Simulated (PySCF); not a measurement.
Oscillator strengths, rates and cross-sections

Thioacetone, C3H6S.
Bonds: C1–C2, C2–C3, C2–S4 (double). Hydrogens: H5, H6, H7 on C1; H8, H9, H10 on C3.

Computed, not measured: PySCF, TDDFT CAM-B3LYP/def2-SVPD, vertical, gas phase, core orbitals frozen in the response. Isolated species at its PBE0-D3(BJ)/def2-SVP geometry, gas phase.

Relations used (vacuum, state to state): A = 0.6670 f ν̃² s⁻¹ (ν̃ in cm⁻¹); τ = 1/A; f = (2/3) ΔE |μ|² in atomic units; ∫σ dE = 109.76 f Mb·eV.

These lifetimes count emission to the ground state at the vertical energy alone; relaxation of the geometry and all other decay channels are left out.

Energies and rates of the computed singlets with f of 0.002 or more:

| state | E (eV) | A (s⁻¹) |
| --- | --- | --- |
| S2 | 5.81 | 4.15×10⁸ |
| S3 | 5.98 | 1.08×10⁸ |
| S5 | 6.63 | 2.35×10⁷ |

Task: Which f and |μ| stand behind these rates?

Result: f = A / (0.6670 ν̃²), and |μ| follows from f:

| state | f | \|μ\| (D) | τ | main configurations (H = HOMO, L = LUMO) |
| --- | --- | --- | --- | --- |
| S2 | 0.284 | 3.59 | 2.4 ns | H-1→L (94%) |
| S3 | 0.070 | 1.75 | 9.2 ns | H→L+1 (89%), H→L+5 (10%) |
| S5 | 0.012 | 0.70 | 43 ns | H→L+2 (92%) |

Task: What is the integrated cross-section of all computed states together?

Result: Σf = 0.366 over S1 to S6, so 109.76 × Σf ≈ 40.2 Mb·eV.

Task: By what factor does the largest A in the list exceed the smallest?

Result: S2 has 18 times the rate of S5.

Task: Which computed singlets stay under f = 0.002?

Result: S1 (2.57 eV, f 0.0000), S4 (6.50 eV, f 0.0004) and S6 (7.24 eV, f 0.0000).

The run took about 18 s of CPU time (one thread, shared machine).
